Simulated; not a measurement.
Gas-phase enthalpy of formation at 298 K, by the atomisation route, of Cc1cccc(C)n1 (SMILES; C7H9N, 2,6-dimethylpyridine). Structures are relaxed separately at B3LYP-D3(BJ)/def2-TZVP. Valence correlation only, unless marked. UHF or UKS for open shells. Spin-orbit coupling is left out. No relativistic terms. CBS(X,Y): correlation extrapolated as X^-3; Hartree-Fock from the larger set. [CCSD(T)-MP2]/basis is that difference in the basis named. Unstable Hartree-Fock reference: Cc1cccc(C)n1. Thermal terms are rigid-rotor harmonic-oscillator values from B3LYP-D3(BJ) frequencies at 298.15 K and 1 atm. 1 Eh = 627.5095 kcal/mol.

```tsv
species	count	E, RI-MP2/CBS(aug-cc-pVTZ,aug-cc-pVQZ)+[CCSD(T)-MP2]/aug-cc-pVTZ (Eh)	E, PBE/def2-TZVPD (Eh)	measured ΔHf at 0 K (kcal/mol)	H(298) - H(0) of the element (kcal/mol)
Cc1cccc(C)n1	1	-326.49096	-326.61299	-	-
C atom	7	-37.79159	-37.79605	169.98	0.25
H atom	9	-0.49995	-0.49962	51.63	1.01
N atom	1	-54.53190	-54.53224	112.53	1.04
```

Molecule: zero-point energy 89.81, H(298) - H(0) 5.49 kcal/mol. The route leaves out scalar relativity and anharmonic zero-point terms, the atoms' spin-orbit terms, and in the frozen-core level the core correlation. Atomic data: G2/97 table in ASE.

Measured: 13.9 kcal/mol (CRC Handbook, as tabulated in the package chemicals). This is an older compilation, not checked against later work.

Q: Work out De, D0 and ΔHf at 0 and 298 K at both levels, and their errors against the measured value.

A: 
The atoms' values sum to 1767.06 (0 K) and 11.88 (thermal), in kcal/mol.
- RI-MP2/CBS(aug-cc-pVTZ,aug-cc-pVQZ)+[CCSD(T)-MP2]/aug-cc-pVTZ: De = 1831.31; D0 = 1831.31 - 89.81 = 1741.50; ΔHf(0 K) = 1767.06 - 1741.50 = 25.56; ΔHf(298 K) = 25.56 + 5.49 - 11.88 = 19.17; error +5.3.
- PBE/def2-TZVPD: De = 1889.95; D0 = 1889.95 - 89.81 = 1800.14; ΔHf(0 K) = 1767.06 - 1800.14 = -33.08; ΔHf(298 K) = -33.08 + 5.49 - 11.88 = -39.47; error -53.4.
